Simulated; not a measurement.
# One shape, several levels: doublet AlH4

Wanted: a comparison of 6 runs (U-r2SCAN0/3-21G, U-wB97M-V/6-31G, UBLYP/6-31G, UMP2/3-21G, UCCSDT(Q)/6-31G, UCCSD/3-21G) of doublet AlH4. 

The results are computed with an electronic-structure code.

2 further runs of the same task are left out: 2 set aside as unsound or not needed.

### Step 1. The structure to begin with

The species is AlH4 (5 atoms), meant as a doublet with charge 0. As SMILES of the parent species, `[AlH4-]`. The shape comes from GFN2-xTB, which is rough for such elements, and wasn't checked as a minimum. That shape belongs to the parent species and isn't relaxed for this state.

Bond lengths: Al1–H2 1.628 Å, Al1–H3 1.628 Å, Al1–H4 1.628 Å, Al1–H5 1.627 Å. Angles: H2–Al1–H3 109.4°, H2–Al1–H4 109.5°, H2–Al1–H5 109.4°, H3–Al1–H4 109.5°, H3–Al1–H5 109.4°, H4–Al1–H5 109.6°.

### Step 2. A single-point energy at U-r2SCAN0/3-21G (run 1)

in.yaml reads:

```yaml
basis:
  gaussian:
    orbitals: 3-21G.json
crystal:
  periodic: [false, false, false]
  atoms:
    - {symbol: Al, position_ang: [-0.000020, 0.000060, -0.001080]}
    - {symbol: H, position_ang: [1.443510, -0.504270, 0.556410]}
    - {symbol: H, position_ang: [-1.182970, -0.604500, 0.939130]}
    - {symbol: H, position_ang: [-0.203840, -0.517130, -1.530710]}
    - {symbol: H, position_ang: [-0.056670, 1.625850, 0.036250]}
magnetization:
  spin_polarized: true
  initial_magnetization: 1
hamiltonian:
  xc: {name: r2SCAN0}
accuracy: high
```

The basis set 3-21G is read from a file made from the Basis Set Exchange's data (not shown).

On the command line:

```console
$ dft run in.yaml --threads 1 --pin off --max-ram 2610MiB --events-out events.jsonl --progress --plain --runs-dir runs
```

The log of the run:

```text
Warning: RAYON_NUM_THREADS=1 ignored (pool sized by the plan → 1); use --threads N
Functional definition: r2SCAN0
  name "r2SCAN0"
  parameter a = 0.25
  parameter k0 = 0.174
  parameter k1 = 0.065
  parameter a1 = 4.9479
  exchange = (1 - a)*r2scan_x(k0 = k0, k1 = k1, a1 = a1) + a*exact_x
  correlation = r2scan_c
424 factors; integrals over basis functions are off by at most 3.4e-9 eV
mean field evaluation 1: about -6619.0480 eV, gradient 6.2e0 eV
mean field evaluation 2: about -6618.9063 eV, gradient 7.6e0 eV
mean field evaluation 4: about -6619.5780 eV, gradient 4.3e-1 eV
mean field evaluation 8: about -6619.5853 eV, gradient 2.9e-1 eV
mean field evaluation 16: about -6619.5957 eV, gradient 3.4e-3 eV
mean field evaluation 32: about -6619.5957 eV, gradient 2.2e-7 eV
mean field -6619.59571619 eV, -243.2656556470 hartree, gradient 6.2e-8 eV, S^2 0.770614; 4 other end points of the search recorded, 0 dependent functions left out
reference -6619.59571875 eV, -243.2656557408 hartree; 9, 8 occupied and 12, 13 virtual orbitals, 424 factors
Total energy: -6619.59571875 eV, -243.2656557408 hartree
```

Wall time 7.8 s (1 thread of Arm Neoverse V1, shared host); peak memory 0.2 GiB.

### Step 3. A single-point energy at U-wB97M-V/6-31G (run 2)

molecule.yaml reads:

```yaml
crystal:
  periodic: [false, false, false]
  atoms:
    - {symbol: Al, position_ang: [-0.000020, 0.000060, -0.001080]}
    - {symbol: H, position_ang: [1.443510, -0.504270, 0.556410]}
    - {symbol: H, position_ang: [-1.182970, -0.604500, 0.939130]}
    - {symbol: H, position_ang: [-0.203840, -0.517130, -1.530710]}
    - {symbol: H, position_ang: [-0.056670, 1.625850, 0.036250]}
basis:
  gaussian:
    orbitals: 6-31G
magnetization:
  spin_polarized: true
  initial_magnetization: 1
hamiltonian:
  xc: {name: wB97M-V}
accuracy: high
```

On the command line:

```console
$ dft run molecule.yaml --threads 1 --pin off --max-ram 2610MiB --events-out events.jsonl --progress --plain --runs-dir runs
```

The log of the run (excerpt; [...] marks lines left out):

```text
Warning: RAYON_NUM_THREADS=1 ignored (pool sized by the plan → 1); use --threads N
Functional definition: wB97M-V
  name "wB97M-V"
[...]
  gx(w, u) = 1 - cx + cx01*u + cx10*w
  gss(w, u) = css00 + css04*u^4 + css10*w + css20*w^2 + css43*w^4*u^3
  gos(w, u) = cos00 + cos10*w + (cos20 + cos21*u)*w^2 + (cos60 + cos61*u)*w^6
[...]
      + integral(e_c_pw_mod_opposite_spin*gos(b97_w_opposite, b97_u_opposite)) + vv10(b, c)
483 factors; integrals over basis functions are off by at most 2.7e-9 eV
217 factors; integrals over basis functions are off by at most 2.5e-9 eV
[...]
mean field -6655.65369989 eV, -244.5907621067 hartree, gradient 3.9e-8 eV, S^2 0.760611; 4 other end points of the search recorded, 0 dependent functions left out
reference -6655.65370520 eV, -244.5907623019 hartree; 9, 8 occupied and 12, 13 virtual orbitals, 483 factors
Total energy: -6655.65370520 eV, -244.5907623019 hartree
```

Wall time 36 s (1 thread of Arm Neoverse V1, shared host); peak memory 0.47 GiB.

Run 3 isn't shown in full; the table further down has it.

### Step 4. The energy at UMP2/3-21G (run 4)

Changes to in.yaml since step 2:

```diff
@@ -1,4 +1 @@
-basis:
-  gaussian:
-    orbitals: 3-21G.json
 crystal:
@@ -11,2 +8,5 @@
     - {symbol: H, position_ang: [-0.056670, 1.625850, 0.036250]}
+basis:
+  gaussian:
+    orbitals: 3-21G.json
 magnetization:
@@ -14,4 +14,5 @@
   initial_magnetization: 1
-hamiltonian:
-  xc: {name: r2SCAN0}
+correlation:
+  method: mp2
+  frozen_orbitals: {Al: 5, H: 0}
 accuracy: high
```

The basis set 3-21G is read from a file made from the Basis Set Exchange's data (not shown).

On the command line:

```console
$ dft run in.yaml --threads 1 --pin off --max-ram 2610MiB --events-out events.jsonl --progress --plain --runs-dir runs
```

The log of the run (excerpt; [...] marks lines left out):

```text
Warning: RAYON_NUM_THREADS=1 ignored (pool sized by the plan → 1); use --threads N
Functional definition: HF
  name "HF"
[...]
424 factors; integrals over basis functions are off by at most 3.4e-9 eV
[...]
mean field -6605.02884359 eV, -242.7303329525 hartree, gradient 3.3e-8 eV, S^2 0.762239; 8 other end points of the search recorded, 0 dependent functions left out
5 core orbitals not correlated: weight in the atoms' cores, before any rotation towards them, 1.000 or more for the frozen orbitals, at most 0.000 for the correlated occupied ones
reference -6605.02884359 eV, -242.7303329525 hartree; 4, 3 occupied and 12, 13 virtual orbitals, 424 factors
second order -1.26420666 eV of doubles, -0.00000000 eV of singles
Total energy: -6606.29305025 eV, -242.7767916903 hartree
```

Run time: 0.28 s. Hardware: 1 thread of Arm Neoverse V1, shared host.

Run 5 isn't shown in full; the table further down has it.

### Step 5. The energy at UCCSD/3-21G (run 6)

in.yaml reads:

```yaml
basis:
  gaussian: {orbitals: 3-21G.json}
crystal:
  periodic: [false, false, false]
  atoms:
    - symbol: Al
      position_ang: [-0.000020, 0.000060, -0.001080]
    - symbol: H
      position_ang: [1.443510, -0.504270, 0.556410]
    - symbol: H
      position_ang: [-1.182970, -0.604500, 0.939130]
    - symbol: H
      position_ang: [-0.203840, -0.517130, -1.530710]
    - symbol: H
      position_ang: [-0.056670, 1.625850, 0.036250]
magnetization: {spin_polarized: true, initial_magnetization: 1}
correlation: {method: ccsd, frozen_orbitals: {Al: 5, H: 0}}
accuracy: high
scf: {omitted_lower_state_checks: [cluster_reference, increment]}
```

The basis set 3-21G is read from a file made from the Basis Set Exchange's data (not shown).

On the command line:

```console
$ dft run in.yaml --threads 1 --pin off --max-ram 2610MiB --events-out events.jsonl --progress --plain --runs-dir runs
```

The log of the run:

```text
Warning: RAYON_NUM_THREADS=1 ignored (pool sized by the plan → 1); use --threads N
[... 14 lines left out ...]
5 core orbitals not correlated: weight in the atoms' cores, before any rotation towards them, 1.000 or more for the frozen orbitals, at most 0.000 for the correlated occupied ones
[... 37 lines left out ...]
Total energy: -6606.90277529 eV, -242.7991986722 hartree
Checks for a lower state left out: cluster_reference, increment
```

Wall time 0.42 s (1 thread of Arm Neoverse V1, shared host).

### Step 6. Overview of the runs

| run | level | frozen core orbitals | energy (Eh) | ⟨S²⟩ | wall time |
| --- | --- | --- | --- | --- | --- |
| 1 | U-r2SCAN0/3-21G | – | -243.265656 | 0.771 | 7.8 s |
| 2 | U-wB97M-V/6-31G | – | -244.590762 | 0.761 | 36 s |
| 3 | UBLYP/6-31G | – | -244.638746 | 0.755 | 4.8 s |
| 4 | UMP2/3-21G | 5 | -242.776792 | 0.762 | 0.28 s |
| 5 | UCCSDT(Q)/6-31G | 5 | -244.105688 | 0.762 | 1.9 s |
| 6 | UCCSD/3-21G | 5 | -242.799199 | 0.762 | 0.42 s |

### Step 7. Results

```
                                          quantity          value
                               run 6: total energy  -242.79920 Eh
run 6: correlation energy (5 core orbitals frozen)      -68.9 mEh
          run 6: ⟨S²⟩ of the reference determinant          0.762
                              run 6: T1 diagnostic          0.027
```

Totals of different functionals can't be ranked against each other. All runs together took 52 s, the longest 36 s.
